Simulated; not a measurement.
A nudged elastic band was laid between two geometries of C3H5N (9 atoms, charge 0, multiplicity 1).

Method: RKS PBE-D4/def2-SVP.

```
movable images  : 7
climbing image  : yes
spring          : 5.0 eV/Å²
optimiser       : quadratic models (default)
start path      : through a guess of the saddle point
force threshold : 0.05 eV/Å
iteration limit : 60
end points      : relaxed
```

Initial state:

```xyz
9
Properties=species:S:1:pos:R:3
C -0.327 0.989 -0.831
C 0.309 -0.049 0.004
N 1.450 -0.521 0.294
C 0.202 -1.140 0.964
H -1.051 0.524 -1.532
H -0.907 1.689 -0.194
H 0.431 1.556 -1.406
H -0.084 -2.158 0.639
H 0.066 -0.936 2.044
```

Final state:

```xyz
9
Properties=species:S:1:pos:R:3
C -0.383 0.931 -0.819
C -0.033 -0.103 0.159
N 1.253 -0.655 0.743
C -0.196 -0.951 1.123
H -1.468 1.151 -0.811
H 0.181 1.861 -0.591
H -0.088 0.626 -1.847
H 1.557 -1.430 0.112
H -0.734 -1.475 1.915
```

Problem. What changes between the two ends?

Solution. Bonds broken: C4–H8. Bonds formed: N3–H8.

Problem. Give the energies along the band, and the barrier.

Solution. It converged. The highest image is number 5 of 0 to 8, 2.59 eV above the first end and 1.05 eV above the last; the last end lies 1.55 eV above the first. A vibrational analysis at the climbing image gives one clearly imaginary mode, 1102i cm⁻¹: a first-order saddle point. The orbitals stay closed-shell, which can raise the energy where a bond breaks towards radicals; this wasn't checked here.

| image | path coordinate (Å) | energy (eV) | C4–H8 (Å) | N3–H8 (Å) |
| --- | --- | --- | --- | --- |
| 0 | 0.00 | 0.00 | 1.11 | 2.27 |
| 1 | 0.38 | 0.03 | 1.11 | 2.26 |
| 2 | 0.76 | 0.25 | 1.09 | 2.16 |
| 3 | 1.14 | 1.04 | 1.08 | 1.94 |
| 4 | 1.53 | 1.97 | 1.15 | 1.62 |
| 5 | 1.91 | 2.59 | 1.42 | 1.21 |
| 6 | 2.88 | 1.81 | 2.00 | 1.03 |
| 7 | 3.84 | 1.61 | 2.08 | 1.04 |
| 8 | 4.81 | 1.55 | 2.08 | 1.04 |

Problem. What is the geometry of the highest image?

Solution. 
```xyz
9
Properties=species:S:1:pos:R:3:forces:R:3
C -0.339 0.931 -0.761 0.00 0.00 0.01
C 0.140 -0.271 -0.047 0.03 0.01 -0.02
N 1.307 -0.833 -0.014 -0.02 0.00 0.00
C -0.299 -1.185 0.982 -0.03 -0.02 0.02
H -1.273 0.687 -1.307 0.00 0.00 0.00
H -0.596 1.728 -0.032 0.00 0.00 0.00
H 0.419 1.311 -1.471 0.00 0.00 0.00
H 0.960 -1.774 0.667 0.01 0.00 0.00
H -0.231 -0.639 1.965 0.01 0.00 0.00
```

Problem. What are the harmonic wavenumbers there?

Solution. 1102i, 127, 349, 389, 673, 845, 858, 938, 954, 1013, 1079, 1295, 1355, 1390, 1397, 1668, 2212, 2857, 2981, 3064, 3097 cm⁻¹.

Run time: 6.8 min on 1 thread of Intel(R) Xeon(R) Processor @ 2.70GHz, on a shared host, peak memory 0.15 GiB.
